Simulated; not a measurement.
A set of cells, compared by their volume per atom.

Cell A: BN (P6₃/mmc), 4 atoms in the cell; this is a cell from a database of computed structures that this text hasn't matched to a measured one, k-point mesh 18×18×6 on the run's own vectors.
```xyz
4
Lattice="2.5051 0.0000 0.0000 -1.2526 2.1695 0.0000 0.0000 0.0000 7.0984" Properties=species:S:1:pos:R:3 pbc="T T T"
B      1.2526     0.7232     5.3238
B      0.0000     1.4463     1.7746
N      0.0000     0.0000     5.3238
N      0.0000     0.0000     1.7746
```

Cell B: BN (zinc blende, F-43m), 2 atoms in the cell, k-point mesh 16×16×16 on the run's own vectors.
```xyz
2
Lattice="0.0000 1.8029 1.8029 1.8029 0.0000 1.8029 1.8029 1.8029 0.0000" Properties=species:S:1:pos:R:3 pbc="T T T"
B      0.0000     0.0000     0.0000
N      0.9015     0.9015     0.9015
```

Plane-wave PAW calculations with the program, its PAW set soft_1. Each column's cells are at rest at that level. The structures are the rest points that the relaxations reached, not proven lowest. The meshes named are those of the closing points.

Values (Å³):

```
cell  PBE+D3(BJ)  r2SCAN+D4 (own geometry)
----  ----------  ------------------------
A           9.64                      9.55
B           5.86                      5.84
```

With PBE+D3(BJ) the value of A exceeds that of B by 3.78 Å³. With r2SCAN+D4 (own geometry) the value of A exceeds that of B by 3.71 Å³.
